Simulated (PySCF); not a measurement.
Gas-phase reaction: 3 (CH₃)₂SiF₂ ⇌ SiF₄ + 2 (CH₃)₃SiF

Energies from PySCF (xtb for GFN2), thermal terms from the rigid-rotor harmonic-oscillator model, ideal gas at 1 bar. † marks an energy on the PBE0/def2-TZVP geometry and frequencies; other levels use their own. 6-31G* has spherical d functions here. All species are closed-shell singlets. B3LYP is the form with VWN-RPA correlation. The harmonic model lacks anharmonicity and excited electronic states, which grow with temperature; levels with a mode under 35 cm⁻¹ are left out. Internal rotation in (CH₃)₂SiF₂, (CH₃)₃SiF is treated as a harmonic vibration of one conformer, which makes the entropy rough.

ΔH° and ΔS° at 298 K: B3LYP/def2-TZVP† 43 kJ, -25 J/K; GFN2-xTB 39 kJ, -30 J/K; HF/6-31G* 45 kJ, -26 J/K.

### Question
With the heat capacities included, give log10 K (1 bar) at 800, 1200, 1600, 1800, 2000 K from B3LYP/def2-TZVP†, GFN2-xTB, HF/6-31G*.

### Answer
```tsv
T (K)	B3LYP/def2-TZVP†	GFN2-xTB	HF/6-31G*
800	-4.2	-4.1	-4.3
1200	-3.2	-3.3	-3.3
1600	-2.7	-2.9	-2.9
1800	-2.6	-2.7	-2.7
2000	-2.5	-2.6	-2.6
```
